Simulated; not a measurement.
**singlet AlO+ at 6 levels**

Wanted: a comparison of 6 runs (BHLYP/6-31G, CAM-B3LYP/6-31G, r2SCAN/6-31G, CCSD/6-31G, CCSD(T)/6-31G, FCI/3-21G) of singlet AlO+. 

Program for the calculation: unnamed code.

48 further runs of the same task are left out: 2 that didn't finish, 46 set aside as unsound or not needed.

## (1) The structure to begin with

AlO+ has 2 atoms, charge +1, and is taken as a singlet. SMILES of the parent species: `[O]=[Al]`. Geometry: relaxed at PBE0-D4/def2-TZVP. That shape belongs to the parent species and isn't relaxed for this state.

Bond lengths: O1–Al2 1.620 Å.

## (2) A single-point energy at BHLYP/6-31G (run 1)

Input file in.yaml:

```yaml
crystal:
  periodic: [false, false, false]
  atoms:
    - {symbol: O, position_ang: [0.000000, -0.000000, -0.024920]}
    - {symbol: Al, position_ang: [-0.000000, 0.000000, 1.594970]}
basis:
  gaussian:
    orbitals: 6-31G
total_charge: 1
magnetization:
  spin_polarized: false
hamiltonian:
  xc: {name: BHLYP}
accuracy: high
```

On the command line:

```
dft run in.yaml --threads 1 --pin off --max-ram 3480MiB --events-out events.jsonl --progress --plain --runs-dir runs
```

Output:

```text
Warning: RAYON_NUM_THREADS=1 ignored (pool sized by the plan → 1); use --threads N
Functional definition: BHLYP
  name "BHLYP"
  parameter a = 0.5
  exchange = (1 - a)*b88_x + a*exact_x
  correlation = lyp_c
414 factors; integrals over basis functions are off by at most 2.8e-9 eV
mean field evaluation 1: about -8601.0893 eV, gradient 1.1e2 eV
mean field evaluation 2: about -8420.5100 eV, gradient 1.8e2 eV
mean field evaluation 4: about -8629.2284 eV, gradient 3.6e0 eV
mean field evaluation 8: about -8629.4268 eV, gradient 1.1e-1 eV
mean field evaluation 16: about -8629.4285 eV, gradient 1.9e-5 eV
mean field -8629.42854131 eV, -317.1256496563 hartree, gradient 1.6e-8 eV, S^2 0.000000; 0 other end points of the search recorded, 0 dependent functions left out
reference -8629.42856063 eV, -317.1256503664 hartree; 10, 10 occupied and 12, 12 virtual orbitals, 414 factors
Total energy: -8629.42856063 eV, -317.1256503664 hartree
```

Wall time 0.56 s (1 thread of Intel Xeon Platinum 8488C (Sapphire Rapids), shared host).

## (3) A single-point energy at CAM-B3LYP/6-31G (run 2)

Input file in.yaml:

```yaml
crystal:
  periodic: [false, false, false]
  atoms:
    - {symbol: O, position_ang: [0.000000, -0.000000, -0.024920]}
    - {symbol: Al, position_ang: [-0.000000, 0.000000, 1.594970]}
basis:
  gaussian: {orbitals: 6-31G}
total_charge: 1
hamiltonian: {xc: {name: CAM-B3LYP}}
accuracy: high
```

On the command line:

```
dft run in.yaml --threads 1 --pin off --max-ram 3480MiB --events-out events.jsonl --progress --plain --runs-dir runs
```

Output:

```text
Warning: RAYON_NUM_THREADS=1 ignored (pool sized by the plan → 1); use --threads N
Functional definition: CAM-B3LYP
  name "CAM-B3LYP"
  parameter alpha = 0.19
  parameter beta = 0.46
  parameter omega = 0.33/bohr
  parameter ac = 0.81
  exchange = (1 - alpha - beta)*b88_x + beta*b88_x_sr(omega) + alpha*exact_x + beta*exact_x_lr(omega)
  correlation = (1 - ac)*vwn5_c + ac*lyp_c
414 factors; integrals over basis functions are off by at most 2.8e-9 eV
170 factors; integrals over basis functions are off by at most 1.8e-9 eV
mean field evaluation 1: about -8598.3619 eV, gradient 1.1e2 eV
mean field evaluation 2: about -8405.1477 eV, gradient 1.9e2 eV
mean field evaluation 4: about -8629.7276 eV, gradient 3.5e0 eV
mean field evaluation 8: about -8629.8711 eV, gradient 2.8e-1 eV
mean field evaluation 16: about -8629.8709 eV, gradient 6.3e-5 eV
mean field -8629.87090664 eV, -317.1419062825 hartree, gradient 5.2e-9 eV, S^2 0.000000; 0 other end points of the search recorded, 0 dependent functions left out
reference -8629.87092037 eV, -317.1419067869 hartree; 10, 10 occupied and 12, 12 virtual orbitals, 414 factors
Total energy: -8629.87092037 eV, -317.1419067869 hartree
```

Run time: 0.73 s. Hardware: 1 thread of Intel Xeon Platinum 8488C (Sapphire Rapids), shared host; peak memory 0.1 GiB.

Run 3 isn't shown in full; the table further down has it.

## (4) A single-point energy at CCSD/6-31G (run 4)

Input file job.yaml:

```yaml
crystal:
  periodic: [false, false, false]
  atoms:
    - symbol: O
      position_ang: [0.000000, -0.000000, -0.024920]
    - symbol: Al
      position_ang: [-0.000000, 0.000000, 1.594970]
basis:
  gaussian: {orbitals: 6-31G}
accuracy: high
total_charge: 1
correlation: {method: ccsd, frozen_orbitals: {Al: 5, O: 1}}
scf: {omitted_lower_state_checks: [cluster_reference, increment]}
```

On the command line:

```
dft run job.yaml --threads 1 --pin off --max-ram 3480MiB --events-out events.jsonl --progress --plain --runs-dir runs
```

Output:

```text
Warning: RAYON_NUM_THREADS=1 ignored (pool sized by the plan → 1); use --threads N
Functional definition: HF
  name "HF"
  exchange = exact_x
  correlation = 0
these checks for a lower state are left out or cut short: cluster_reference, increment
414 factors; integrals over basis functions are off by at most 2.8e-9 eV
mean field evaluation 1: about -8587.5953 eV, gradient 8.8e1 eV
mean field evaluation 2: about -8587.6115 eV, gradient 8.8e1 eV
mean field evaluation 4: about -8604.3686 eV, gradient 2.4e1 eV
mean field evaluation 8: about -8606.8031 eV, gradient 1.3e0 eV
mean field evaluation 16: about -8606.8169 eV, gradient 1.5e-8 eV
mean field evaluation 32: about -8603.7623 eV, gradient 4.6e0 eV
mean field evaluation 64: about -8606.3671 eV, gradient 1.2e1 eV
mean field -8606.81690838 eV, -316.2946874728 hartree, gradient 1.7e-8 eV, S^2 0.000000; 6 other end points of the search recorded, 0 dependent functions left out; unrestricted orbitals would lower it
6 core orbitals not correlated: weight in the atoms' cores, before any rotation towards them, 1.000 or more for the frozen orbitals, at most 0.000 for the correlated occupied ones
reference -8606.81690838 eV, -316.2946874728 hartree; 4, 4 occupied and 12, 12 virtual orbitals, 414 factors
second order -5.24809133 eV of doubles, -0.00000000 eV of singles
cycle   1  -4.67797499 eV  change    3.1e-1 eV  update   1.6e-1
cycle   2  -5.17731679 eV  change   -5.0e-1 eV  update   7.2e-2
cycle   3  -5.44996867 eV  change   -2.7e-1 eV  update   5.3e-2
cycle   4  -5.45929788 eV  change   -9.3e-3 eV  update   1.5e-2
cycle   5  -5.47641255 eV  change   -1.7e-2 eV  update   6.1e-3
cycle   6  -5.47949164 eV  change   -3.1e-3 eV  update   1.8e-3
cycle   7  -5.47803484 eV  change    1.5e-3 eV  update   7.0e-4
cycle   8  -5.47887494 eV  change   -8.4e-4 eV  update   3.7e-4
cycle   9  -5.47844037 eV  change    4.3e-4 eV  update   2.1e-4
cycle  10  -5.47820401 eV  change    2.4e-4 eV  update   7.3e-5
cycle  11  -5.47821862 eV  change   -1.5e-5 eV  update   2.1e-5
cycle  12  -5.47819205 eV  change    2.7e-5 eV  update   1.2e-5
cycle  13  -5.47820875 eV  change   -1.7e-5 eV  update   5.7e-6
cycle  14  -5.47820601 eV  change    2.7e-6 eV  update   1.5e-6
cycle  15  -5.47820470 eV  change    1.3e-6 eV  update   4.3e-7
cycle  16  -5.47820598 eV  change   -1.3e-6 eV  update   2.4e-7
cycle  17  -5.47820559 eV  change    3.9e-7 eV  update   1.3e-7
cycle  18  -5.47820548 eV  change    1.0e-7 eV  update   5.4e-8
cycle  19  -5.47820510 eV  change    3.8e-7 eV  update   1.2e-7
cycle  20  -5.47820516 eV  change   -5.8e-8 eV  update   5.5e-8
cycle  21  -5.47820509 eV  change    6.6e-8 eV  update   2.5e-8
cycle  22  -5.47820509 eV  change  -9.1e-10 eV  update   8.6e-9
cycle  23  -5.47820508 eV  change    8.3e-9 eV  update   4.4e-9
cycle  24  -5.47820509 eV  change   -4.0e-9 eV  update   1.9e-9
cycle  25  -5.47820509 eV  change  -4.0e-10 eV  update  8.4e-10
WARN: these amplitudes may be one of several solutions (largest doubles amplitude 0.29, level shift 1.13 eV)
Total energy: -8612.29511346 eV, -316.4960077965 hartree
Checks for a lower state left out: cluster_reference, increment
```

It took 0.34 s on 1 thread of Intel Xeon Platinum 8488C (Sapphire Rapids), shared host.

Run 5 isn't shown in full; the table further down has it.

## (5) A single-point energy at FCI/3-21G (run 6)

Input file in.yaml:

```yaml
basis:
  gaussian:
    orbitals: 3-21G.json
crystal:
  periodic: [false, false, false]
  atoms:
    - {symbol: O, position_ang: [0.000000, -0.000000, -0.024920]}
    - {symbol: Al, position_ang: [-0.000000, 0.000000, 1.594970]}
total_charge: 1
correlation:
  method: fci
  frozen_orbitals: {Al: 5, O: 1}
accuracy: high
```

The basis set 3-21G is read from a file made from the Basis Set Exchange's data (not shown).

On the command line:

```
dft run in.yaml --threads 1 --pin off --max-ram 3480MiB --events-out events.jsonl --progress --plain --runs-dir runs
```

Output:

```text
Warning: RAYON_NUM_THREADS=1 ignored (pool sized by the plan → 1); use --threads N
Functional definition: HF
  name "HF"
  exchange = exact_x
  correlation = 0
410 factors; integrals over basis functions are off by at most 3.8e-9 eV
mean field evaluation 1: about -8543.4313 eV, gradient 8.9e1 eV
mean field evaluation 2: about -8543.4325 eV, gradient 8.9e1 eV
mean field evaluation 4: about -8558.4050 eV, gradient 2.7e1 eV
mean field evaluation 8: about -8561.2395 eV, gradient 1.4e0 eV
mean field evaluation 16: about -8561.2432 eV, gradient 3.6e-8 eV
mean field evaluation 32: about -8560.9275 eV, gradient 7.4e0 eV
mean field evaluation 64: about -8545.3591 eV, gradient 4.3e-1 eV
mean field -8561.24319396 eV, -314.6198843590 hartree, gradient 3.6e-8 eV, S^2 0.000000; 6 other end points of the search recorded, 0 dependent functions left out; unrestricted orbitals would lower it
determinant -8561.24319396 eV, -314.6198843590 hartree, with singles and doubles -8566.69807068 eV, -314.8203473808 hartree
determinant -8557.90311007 eV, -314.4971385401 hartree, with singles and doubles -8561.25222236 eV, -314.6202161464 hartree
unrestricted determinant -8563.65343125 eV, -314.7084589457 hartree, S^2 1.0108
6 core orbitals not correlated: weight in the atoms' cores, before any rotation towards them, 1.000 or more for the frozen orbitals, at most 0.000 for the correlated occupied ones
reference -8561.24319396 eV, -314.6198843590 hartree; 4, 4 occupied and 12, 12 virtual orbitals, 410 factors
state -8567.10193440 eV, -314.8351890991 hartree
Total energy: -8567.10193440 eV, -314.8351890991 hartree
```

Run time: 5.7 s. Hardware: 1 thread of Intel Xeon Platinum 8488C (Sapphire Rapids), shared host; peak memory 0.16 GiB.

## (6) The series

| run | level | frozen core orbitals | energy (Eh) | wall time |
| --- | --- | --- | --- | --- |
| 1 | BHLYP/6-31G | – | -317.125650 | 0.56 s |
| 2 | CAM-B3LYP/6-31G | – | -317.141907 | 0.73 s |
| 3 | r2SCAN/6-31G | – | -317.112274 | 2.1 s |
| 4 | CCSD/6-31G | 6 | -316.496008 | 0.34 s |
| 5 | CCSD(T)/6-31G | 6 | -316.506954 | 0.36 s |
| 6 | FCI/3-21G | 6 | -314.835189 | 5.7 s |

## (7) Outcome

| quantity | value |
| --- | --- |
| run 6: total energy | -314.83519 Eh |
| run 6: correlation energy (6 core orbitals frozen) | -215.3 mEh |

What this shows: Totals of different functionals can't be ranked against each other. In runs 4, 5 the T1 diagnostic is large, so a single reference may not serve. In runs 4, 5 the log says that unrestricted orbitals would lower the reference, so the values rest on an unstable closed-shell determinant (other closed-shell runs at this shape may share the fault). All runs together took 9.8 s, the longest 5.7 s.
